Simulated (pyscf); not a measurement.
HO–Si:–F [singlet] → silicon monoxide (O=Si:) [singlet] + hydrogen fluoride (HF), an elimination (singlet surface; F–Si, H–O broken, F–H formed). Structures and frequencies: ωB97X-D3(BJ)/def2-SVP in PySCF. MP2 and CC: frozen core, UHF for open shells. ΔMP2 is the change of the MP2 total energy from the triple- to the quadruple-zeta basis. Energies in kcal/mol from the reactant's lowest minimum found.

Small-basis levels: PySCF, no dispersion term, spherical d functions. AM1 to PM7: differences of heats of formation from MOPAC. Cost: rough CPU time at the saddle relative to B3LYP/6-31G*, from one job on a shared machine.

```tsv
level	barrier	reaction energy	cost
HF/STO-3G	62.6	+61.7	0.1
MP2/6-31G*	44.0	+45.9	0.2
B3LYP/6-31G*	44.9	+54.2	1
M06-2X/6-31G*	___	+56.3	3
B3LYP/6-311+G**	45.1	+43.6	2
PM3	80.6	+54.7	–
PM7	___	+47.3	–
CCSD(T)/def2-TZVPP + ΔMP2(QZVPP)	___	+47.4	–
```

Problem. Complete the blanks.

Solution. 
- M06-2X/6-31G*, barrier: 47.2
- PM7, barrier: 68.0
- CCSD(T)/def2-TZVPP + ΔMP2(QZVPP), barrier: 48.3

Against the last row the barrier runs from -4.3 (MP2/6-31G*) to +32.2 kcal/mol (PM3). At MP2/6-31G*, B3LYP/6-31G*, M06-2X/6-31G* this geometry lies under one side, so the entry may be no barrier of that level: it is a single point on another level's saddle. CCSD(T)/def2-TZVPP + ΔMP2(QZVPP) has limits of its own. On the product side the descent ends in a bound adduct, 8.6 kcal/mol under the separated species and 4.6 kcal/mol under the saddle at ωB97X-D3(BJ)/def2-TZVP. This is the saddle that the search found; another between the same sides may lie lower. The CCSD(T) − MP2 part came from the unnamed code, without density fitting, on the same reference.
